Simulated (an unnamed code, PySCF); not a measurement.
The pair A = H2O (SMILES O) (first 3 atoms), B = C2H4 (SMILES C=C); geometry from B3LYP-D3(BJ)/def2-TZVP.
(charge 0, multiplicity 1):
```tsv
atom	x (Å)	y (Å)	z (Å)
O	0.1368	0.0734	-0.5066
H	-0.6768	0.5221	-0.7576
H	0.1165	0.0402	0.4589
C	-0.3149	-0.5844	2.8146
C	0.3134	0.5830	2.8648
H	-1.3944	-0.6533	2.8764
H	0.2248	-1.5182	2.7135
H	1.3930	0.6522	2.8070
H	-0.2267	1.5163	2.9696
```

Correlated levels freeze the cores. MP2 and its Hartree–Fock in aug-cc-pVQZ are density fitted. Rows in 6-31G* carry no dispersion term and start afresh at each structure (6-31G* with six Cartesian d functions). MP2/6-31G* freezes PySCF's default core.

Run with the unnamed code (Gaussian orbitals); PySCF for 6-31G* rows. Each number belongs to the level named beside it.

Total energies (hartree), monomers frozen at their geometry in the pair:

```tsv
structure	HF/6-31G*	MP2/6-31G*	MP2/aug-cc-pVQZ
AB	-154.0445636	-154.4866914	-154.7837019
A in the pair's basis	-76.0107836	-76.1978359	-76.3519029
B in the pair's basis	-78.0323492	-78.2864304	-78.4276841
A	-76.0101434	-76.1967845	-76.3517499
B	-78.0314293	-78.2849092	-78.4274882
```

Task: Work out the interaction energy without and with the counterpoise correction, and the superposition error, for each level.

Result: 
E(AB) − E(A) − E(B), times 627.509 kcal/mol, with the monomers in their own basis and then in the pair's basis:
- HF/6-31G*: -1.88 uncorrected, -0.90 corrected; the monomers gain 0.98 kcal/mol from borrowed functions
- MP2/6-31G*: -3.14 uncorrected, -1.52 corrected; the monomers gain 1.61 kcal/mol from borrowed functions
- MP2/aug-cc-pVQZ: -2.80 uncorrected, -2.58 corrected; the monomers gain 0.22 kcal/mol from borrowed functions

The unnamed code is a program for electronic structure.
